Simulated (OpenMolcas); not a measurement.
# BH3O− (SMILES [BH2-]O): levels of theory compared

We compute a comparison of 3 runs (U-r2SCAN/STO-3G, UPBE0/STO-3G, ROCCSD(T)/STO-3G) of BH3O−. 

The calculation is run with OpenMolcas 26.06.

1 further run of the same task is left out (set aside as unsound or not needed).

## (1) The molecule

BH3O− has 5 atoms, charge -1, and is taken as a doublet. SMILES: `[BH2-]O`. The shape is that of a GFN2-xTB optimisation.

Bond lengths: B1–O2 1.527 Å, B1–H3 1.267 Å, B1–H4 1.267 Å, O2–H5 0.963 Å. Angles: B1–O2–H5 108.2°, O2–B1–H3 111.7°, O2–B1–H4 111.8°, H3–B1–H4 109.5°.

## (2) The energy at U-r2SCAN/STO-3G (run 1)

job.inp

```
* BH3O Kohn-Sham DFT
&GATEWAY
BasLib=$CurrDir
Coord
5
bohr
B     -1.05550653    -0.44257386     0.34075541
O      0.48210693     1.99303745     0.52953905
H      0.06364598    -2.28152304     1.38902429
H     -1.55592490    -1.00180051    -1.93254732
H      2.06567852     1.73285996    -0.32679034
Basis=STO-3G
Group=NoSym
&SEWARD
GridInput
Grid=UltraFine
End of Grid
&SCF
UHF
Charge=-1
Spin=2
KSDFT=2
1.0 MGGA_X_R2SCAN
1.0 MGGA_C_R2SCAN
Thresholds=1e-10 1e-07 1e-07 1e-05
PrOrbitals=1 1
```

The basis set STO-3G is read from a file made from the Basis Set Exchange's data (not shown).

The run is started by

```sh
$ export MOLCAS_MEM=1860
$ pymolcas job.inp > job.log
```

Log:

```text
--- Start Module: gateway ---
[...]
--- Stop Module: gateway /rc=_RC_ALL_IS_WELL_ ---
--- Start Module: seward ---
[...]
      Basis functions           13
--- Stop Module: seward /rc=_RC_ALL_IS_WELL_ ---
--- Start Module: scf ---
[...]
       Convergence after  15 Iterations
[...]
::    Total KS-DFT energy                            -100.2533394123
[...]
      Total spin, S                                     0.5015125942
[...]
      Total electronic charge=   17.000000
      Total            charge=   -1.000000
[...]
      Dipole Moment (debye):
      Origin of the operator (angstrom)=   -0.0587    0.4484    0.1999
                   X=  1.8650E+00               Y=  2.4126E+00               Z=  2.9208E-02           Total=  3.0496E+00
      Center of Charge (angstrom)
[...]
--- Stop Module: scf /rc=_RC_ALL_IS_WELL_ ---
[...]
```

Wall time 7.2 s (1 thread of Arm Neoverse V2, shared host); peak memory 0.37 GiB.

## (3) A single-point energy at UPBE0/STO-3G (run 2)

job.input

```
>>> EXPORT MOLCAS_PRINT=2

&GATEWAY
 BasLib
 $CurrDir
 Coord
 5
 bohr
 B     -1.05550653    -0.44257386     0.34075541
 O      0.48210693     1.99303745     0.52953905
 H      0.06364598    -2.28152304     1.38902429
 H     -1.55592490    -1.00180051    -1.93254732
 H      2.06567852     1.73285996    -0.32679034
 Basis
 STO-3G
 Group
 NoSym

&SEWARD
 GridInput
 Grid=UltraFine
 End of Grid

&SCF
 UHF
 Charge
 -1
 Spin
 2
 KSDFT
 PBE0
 Thresholds
 1e-10 1e-07 1e-07 1e-05
 PrOrbitals
 1 1
```

The basis set STO-3G is read from a file made from the Basis Set Exchange's data (not shown).

The run is started by

```sh
$ export MOLCAS_MEM=1860
$ pymolcas job.input > job.log
```

Log:

```text
--- Start Module: gateway ---
[...]
--- Stop Module: gateway /rc=_RC_ALL_IS_WELL_ ---
--- Start Module: seward ---
[...]
      Basis functions           13
--- Stop Module: seward /rc=_RC_ALL_IS_WELL_ ---
--- Start Module: scf ---
[...]
       Convergence after  15 Iterations
[...]
::    Total KS-DFT energy                            -100.1876938526
[...]
      Total spin, S                                     0.5011343131
[...]
      Total electronic charge=   17.000000
      Total            charge=   -1.000000
[...]
      Dipole Moment (debye):
      Origin of the operator (angstrom)=   -0.0587    0.4484    0.1999
                   X=  1.8811E+00               Y=  2.3606E+00               Z=  1.3757E-03           Total=  3.0184E+00
      Center of Charge (angstrom)
[...]
--- Stop Module: scf /rc=_RC_ALL_IS_WELL_ ---
[...]
```

It took 5.1 s on 1 thread of Arm Neoverse V2, shared host; peak memory 0.37 GiB.

## (4) The energy at ROCCSD(T)/STO-3G (run 3)

job.inp

```
* BH3O CCSD(T)
&gateway
baslib=$CurrDir
coord
5
bohr
B     -1.05550653    -0.44257386     0.34075541
O      0.48210693     1.99303745     0.52953905
H      0.06364598    -2.28152304     1.38902429
H     -1.55592490    -1.00180051    -1.93254732
H      2.06567852     1.73285996    -0.32679034
basis=STO-3G
group=NoSym
&seward
&scf
uhf
charge=-1
spin=2
thresholds=1e-10 1e-07 1e-07 1e-05
prorbitals=1 1
&rasscf
fileorb=$Project.UnaOrb
spin=2
nactel=1 0 0
inactive=8
ras2=1
outorbitals=Canonical
orblisting=Nothing
&motra
jobiph
frozen=2
&ccsdt
cct
triples=3
iterations=80
accuracy=1e-08
extrapolation=5 4
```

The basis set STO-3G is read from a file made from the Basis Set Exchange's data (not shown).

The run is started by

```sh
$ export MOLCAS_MEM=1860
$ pymolcas job.inp > job.log
```

Log:

```text
--- Start Module: gateway ---
[...]
--- Stop Module: gateway /rc=_RC_ALL_IS_WELL_ ---
[...]
      Basis functions           13
[...]
       Convergence after  16 Iterations
[...]
::    Total SCF energy                                -99.7346518533
[...]
      Total spin, S                                     0.5029908540
[...]
      Number of active orbitals                  1
[...]
      Spin quantum number                      0.5
[...]
      Active orbitals                            1
[...]
      Number of CSFs                             1
[...]
      Number of root(s) required                 1
[...]
      Convergence after  5 iterations
[...]
      printout of CI-coefficients larger than  0.05 for root  1
      energy=     -99.733415
      conf/sym  1     Coeff  Weight
             1  u   1.00000 1.00000
      Natural orbitals and occupation numbers for root  1
      sym 1:   1.000000
      ************************************************************************************************************************
      *                                                    Final results                                                     *
[...]
::    RASSCF root number  1 Total energy:    -99.73341461
[...]
      Total electronic charge=   17.000000
      Total            charge=   -1.000000
[...]
      Dipole Moment (debye):
      Origin of the operator (angstrom)=   -0.0587    0.4484    0.1999
                   X=  1.6337E+00               Y=  2.2373E+00               Z=  7.4001E-02           Total=  2.7713E+00
      Center of Charge (angstrom)
[...]
--- Start Module: motra ---
[...]
      *** WARNING: Default frozen orbitals is overwritten by user input.
      *** Default values:   2
[...]
--- Stop Module: motra /rc=_RC_ALL_IS_WELL_ ---
--- Start Module: ccsdt ---
[...]
      Convergence after                    14  Iterations
      Total energy (diff) :     -99.82197501      -0.00000001
[...]
 METHOD                       : CCSD+T(CCSD)+<T3(1)WT1>+<T3(1)UT2> = CCSD(T)
[...]
       CCSD     =       -99.8219750069797
[...]
--- Stop Module: ccsdt /rc=_RC_ALL_IS_WELL_ ---
[...]
```

Run time: 2.2 s. Hardware: 1 thread of Arm Neoverse V2, shared host; peak memory 0.37 GiB.

## (5) Overview of the runs

| run | level | integration grid | frozen core orbitals | energy (Eh) | HOMO energy (eV) | LUMO energy (eV) | ⟨S²⟩ | wall time |
| --- | --- | --- | --- | --- | --- | --- | --- | --- |
| 1 | U-r2SCAN/STO-3G | UltraFine | – | -100.253339 | 8.26 | 13.20 | 0.753 | 7.2 s |
| 2 | UPBE0/STO-3G | UltraFine | – | -100.187694 | 7.22 | 13.64 | 0.752 | 5.1 s |
| 3 | ROCCSD(T)/STO-3G | – | 2 | -99.825208 | – | – | – | 2.2 s |

## (6) What came out

| quantity | value |
| --- | --- |
| run 3: total energy | -99.82521 Eh |
| run 3: (T) correction | -3.23 mEh |

Totals of different functionals can't be ranked against each other. In runs 1, 2 the HOMO lies above zero, so the outermost electron may be held by the basis alone. In runs 1, 2, 3 the basis is minimal, so the values are rough. All runs together took 15 s, the longest 7.2 s.
